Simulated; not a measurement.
in.yaml

```yaml
crystal:
  periodic: [false, false, false]
  atoms:
    - {symbol: Ge, position_ang: [0.000000, 0.000000, 1.762900]}
    - {symbol: C, position_ang: [0.000000, 0.000000, -0.094700]}
    - {symbol: P, position_ang: [0.000000, 0.000000, -1.668200]}
basis:
  gaussian: {orbitals: def2-TZVPP}
total_charge: 1
magnetization: {spin_polarized: false, initial_magnetization: 2}
correlation: {method: fci, electrons: all}
accuracy: high
output: {forces: true}
```

```sh
$ dft run in.yaml --threads 1 --pin off --events-out ev --progress --plain --max-ram 2393MiB
```

Question: How does this run end?

Answer: Out of memory. The input was made wrong on purpose (too large for memory), so the run isn't a sound calculation of what was asked.
```
1683 factors; integrals over basis functions are off by at most 4.7e-9 eV
mean field evaluation 1: about -66756.6693 eV, gradient 4.7e1 eV
mean field evaluation 2: about -66756.8808 eV, gradient 4.7e1 eV
mean field evaluation 4: about -66763.6114 eV, gradient 1.3e1 eV
mean field evaluation 8: about -66764.7785 eV, gradient 2.2e0 eV
mean field evaluation 16: about -66765.1376 eV, gradient 2.1e-1 eV
mean field evaluation 32: about -66765.8208 eV, gradient 4.1e-1 eV
mean field evaluation 64: about -66765.8234 eV, gradient 4.7e-6 eV
mean field evaluation 96: about -66765.1392 eV, gradient 2.3e-8 eV
mean field evaluation 128: about -66763.6508 eV, gradient 7.6e0 eV
mean field evaluation 160: about -66765.7331 eV, gradient 1.5e0 eV
mean field evaluation 192: about -66759.6305 eV, gradient 3.5e1 eV
mean field evaluation 224: about -66759.1488 eV, gradient 1.3e0 eV
mean field evaluation 256: about -66765.3717 eV, gradient 1.1e-1 eV
mean field -66765.82343306 eV, -2453.5987556646 hartree, gradient 1.6e-8 eV, S^2 2.000000; 11 other end points of the search recorded, 0 dependent functions left out
mean field evaluation 288: about -66765.3490 eV, gradient 9.5e-1 eV
mean field evaluation 320: about -66765.4414 eV, gradient 2.5e-1 eV
mean field evaluation 352: about -66765.4730 eV, gradient 1.9e0 eV
mean field evaluation 384: about -66765.8605 eV, gradient 2.8e0 eV
mean field evaluation 416: about -66759.6718 eV, gradient 2.6e1 eV
mean field evaluation 448: about -66762.0484 eV, gradient 4.6e0 eV
mean field evaluation 480: about -66766.0338 eV, gradient 3.5e-1 eV
mean field evaluation 512: about -66766.0342 eV, gradient 1.6e-1 eV
mean field evaluation 544: about -66765.4372 eV, gradient 4.8e-1 eV
reference -66765.82343306 eV, -2453.5987556646 hartree; 27, 25 occupied and 94, 96 virtual orbitals, 1683 factors
Error: with the densities for the forces the run needs 17.40 GiB of the host's memory, and 2.33 GiB are given
refused for memory
```

Cost: the run behind this (3 atoms in its input) lasted 69 s of wall time on one thread of Arm Neoverse V1. The machine was shared, so the time is rough. The program was a development build.
